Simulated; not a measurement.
**Match the barriers**

Saddle point of C₃H₆O, closed shell (C₃H₆O (CC(C)=O) → C₃H₆O (C=C(C)O); bonds formed: H1–O5; bonds broken: H1–C2), PBE0-D4/def2-TZVP structure:

```xyz
10
angstrom
H -0.0783 1.3829 -1.1955
C 0.7814 1.0902 -0.0279
C -0.1592 0.0688 -0.3060
C -0.5717 -1.0943 0.5125
O -0.7062 0.3052 -1.4388
H 1.0719 1.3474 0.9858
H 1.6193 1.0648 -0.7264
H 0.2081 -1.8599 0.4629
H -0.6475 -0.7925 1.5594
H -1.5179 -1.5127 0.1739
```

Computed with an electronic-structure code (basis: def2-TZVPP, with def2-QZVPP for the basis limit); correlated methods freeze the cores. Extrapolation: Hartree–Fock as exp(−7.88 √X), correlation as X^−2.97. Four methods, as single points on the PBE0-D4 structures, gave these electronic barriers from the start structure: 265.0, 271.9, 306.9, 351.9 kJ/mol.

Task: The methods were, in alphabetical order, BHLYP-D4, BLYP-D4, HF, PBE0-D4. Which gave which? (A judgement: the text doesn't fix the answer.)

Result: By the calculation: BLYP-D4 265.0; PBE0-D4 271.9; BHLYP-D4 306.9; HF 351.9 kJ/mol. For comparison, CCSD(T) at an estimated basis limit (MP2 extrapolated from triple and quadruple zeta, plus CCSD(T) − MP2 in triple zeta) gives 286.1 kJ/mol.

The T1 diagnostic stays at or below 0.018.

For scale, one of the runs: CCSD(T)/def2-TZVPP, 208 basis functions (an equivalent command: `dft run in.yaml --threads 4`). The run took 37 s on 4 CPU threads (shared host), with 3 GiB of host memory at its peak.
